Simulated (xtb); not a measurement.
C₂H₄NO, charge -1, triplet, geometry from GFN2-xTB of the parent state (a higher spin typed on purpose: for a closed-shell molecule this is an excited state). The highest occupied level comes out at +2.86 eV: the excited electron isn't bound, and only the small atom-centred basis holds it on the molecule, so the results don't describe a stable anion.

xtb was given this input:
```
$ xtb mol.xyz --gfn 2 --chrg -1 --uhf 2 --json

# file mol.xyz
8

O      0.32110613     1.27946334     0.38290945
C     -0.07152129     0.13590853     0.02919906
N      0.98097901    -0.77888988    -0.45034161
C     -1.32792987    -0.37556948     0.02513769
H      0.80110933    -1.73036322    -0.14616487
H     -1.53323136    -1.38272268    -0.31366156
H     -2.17708968     0.23305976     0.29417115
H      1.87021653    -0.46548576    -0.07124953
```

**Question.** What does this run give for the total energy, partial charges in atom order?

**Answer.** 
* **total energy**: -360.8968 eV
* **partial charges in atom order**: O1 -0.63, C2 0.09, N3 -0.40, C4 -0.13, H5 0.07, H6 -0.06, H7 -0.04, H8 0.09
